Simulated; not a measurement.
`CC#CC=O` + `OCF` → `O=COCF` + `C#CC`  (substitution at a C–C bond)

Computed with an electronic-structure code on PBE0-D4/def2-TZVP structures; ΔE is electronic, products minus reactants. CBS: MP2 limit from def2 TZ/QZ plus the TZ coupled-cluster correction, frozen cores. This one scheme is used for every species. DFT in def2-TZVPP. B3LYP here is the variant with VWN-RPA as its local correlation; programs differ in this. One conformer a species, not always the lowest.

`CC#CC=O`:

Cartesian coordinates in Å:
```
C -1.041 0.433 1.423
C -0.206 0.092 0.294
C 0.507 -0.192 -0.636
C 1.307 -0.537 -1.779
O 2.512 -0.547 -1.789
H -1.859 1.089 1.115
H -0.464 0.936 2.201
H -1.481 -0.471 1.853
H 0.725 -0.804 -2.682
```

`OCF`:

Z-matrix (Å, degrees):
```
C
F 1 1.381
O 1 1.370 2 111.1
H 1 1.091 2 107.8 3 -117.4
H 1 1.096 2 106.3 3 123.2
H 3 0.962 1 109.3 2 70.7
```

`O=COCF`:

```xyz
8

O    -0.681    0.835   -1.445
C    -0.206    1.232   -0.428
O     0.220    0.466    0.597
C     0.126   -0.921    0.421
F     1.244   -1.371   -0.211
H    -0.051    2.287   -0.167
H    -0.742   -1.174   -0.188
H     0.090   -1.354    1.420
```

`C#CC`:

Cartesian coordinates in Å:
```
C -0.769 -0.824 1.273
C -0.226 -0.243 0.375
C 0.429 0.460 -0.711
H -1.250 -1.340 2.069
H 0.344 1.542 -0.582
H 1.491 0.207 -0.753
H -0.019 0.198 -1.672
```

| level | ΔE (kcal/mol) |
| --- | --- |
| PBE | -5.2 |
| PBE0 | -6.3 |
| B3LYP | -6.1 |
| MP2/def2-TZVPP | -7.1 |

What does CCSD(T)/CBS give? (Best estimate.)

The program gave: -7.4 kcal/mol. The listed levels differ from it by 2.2, 1.1, 1.3, 0.3 kcal/mol.

Largest T1 diagnostic among the species: 0.015.

In def2-TZVPP, CCSD(T) changes the Hartree–Fock value by +1.7 kcal/mol (the triples alone add +0.1 kcal/mol) and MP2 changes it by +2.4 kcal/mol. From PBE to PBE0 (25 % exact exchange), in def2-TZVPP and without D4, ΔE moves by −1.0 kcal/mol.

CCSD(T)/CBS has its own doubt, a few kJ/mol and more with outer-core shells, so smaller differences from it don't rank the levels.

Wall times of runs on species here (6 to 9 atoms): PBE0-D4/def2-TZVPP single point (4 runs), 0.75 to 3 s each on 2 to 4 threads; CCSD(T)/def2-TZVPP single point (4 runs), 7 s to 1.8 min each on 2 to 4 threads, plus one NVIDIA H100 GPU for one of the runs; PBE0-D4/def2-TZVP relaxation (4 runs), 4.9 to 47 s each on 2 to 4 threads, plus one NVIDIA H100 GPU for one of the runs; PBE0-D4/def2-TZVP vibrational analysis (3 runs), 21 s to 2.3 min each on 2 to 4 threads. They ran on AMD EPYC 7R13 or Arm Neoverse V1 (where recorded). Some hosts and some GPUs were shared with other jobs. The program was a development build.
